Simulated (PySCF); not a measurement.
Computed data sheet: `[nH]1c(ncc1)C`

Compound: C4H6N2.
Z-matrix (Å and degrees, GFN2-xTB geometry), rows numbered from 1:
```
C 
C   1  1.4841
N   2  1.3051  1  126.15
C   3  1.3604  2  106.33  1   179.99
C   4  1.3624  3  110.12  2     0.03
N   2  1.3613  1  122.89  3  -179.96
H   1  1.0853  2  108.83  3     0.07
H   1  1.0900  2  110.69  3  -119.86
H   1  1.0900  2  110.70  3   119.96
H   4  1.0712  3  120.67  2  -179.98
H   5  1.0702  4  132.14  3   179.94
H   6  1.0065  2  126.72  1    -0.11
```

Structural features include: pyridine-type ring nitrogen and pyrrole-type ring nitrogen.

From GFN2-xTB geometry:

- Point group of the GFN2-xTB geometry: Cs
- Rotational constants A, B, C of the GFN2-xTB geometry: 9.009, 3.664, 2.648 GHz

CAM-B3LYP/def2-SVPD ground state and vertical TDDFT (core frozen in the response) (PySCF):

- Dipole moment: 3.67 D
- HOMO energy: -7.69 eV
- LUMO energy: 1.16 eV
- HOMO–LUMO gap: 8.85 eV
- Lowest singlet excitation: 5.96 eV (208 nm, f = 0.006)
- Strongest line among the 8 lowest singlet transitions: S2 at 6.54 eV (190 nm, f = 0.208)
- Lowest triplet excitation (Tamm–Dancoff): 4.47 eV
- Static isotropic polarisability: 58.6 au
- Electronic spatial extent ⟨r²⟩ about the centre of nuclear charge: 492 bohr²

delta-SCF UKS SCAN, pcX-2 on the ionised atom, pcseg-1 elsewhere, spin-free X2C (PySCF):

* Core binding energies: C1s 290.4 (C4), C1s 290.8 (C5), C1s 291.1 (C1), C1s 291.7 (C2), N1s 403.9 (N3), N1s 406.4 (N6) eV

Monoisotopic mass (most abundant isotopes): 82.0531 u.

In wavenumbers S1 is 48000 cm⁻¹ (1 eV = 8065.54 cm⁻¹). In atomic units the dipole is 1.45 e·bohr (1 au = 2.5417 D). The vertical singlet–triplet gap S1 − T1 is 1.49 eV (TDDFT singlet less Tamm–Dancoff triplet; S1: HOMO→LUMO, weight 0.93; T1: HOMO→LUMO+1, weight 0.90). The rotational constants make it an asymmetric top with κ = (2B − A − C)/(A − C) = -0.68, nearer the prolate limit (−1). The polarisability is 8.69 Å³ as a volume (1 au = 0.148185 Å³), or 1.33 au for each of the 44 electrons. The principal polarisabilities are 40.8, 61.4 and 73.7 au; their mean is the isotropic value. S1 lies 2.89 eV below the HOMO–LUMO gap; its leading configuration is HOMO→LUMO, weight 0.93.

Geometry: GFN2-xTB; no solvent, vibrations or thermal averaging.

Cost: of two timed runs behind this (inputs of 12 atoms), the shorter needed 15 s of wall time and the longer 29 s, on one thread (processor not recorded). Of these: TDDFT CAM-B3LYP/def2-SVPD, 15 s.
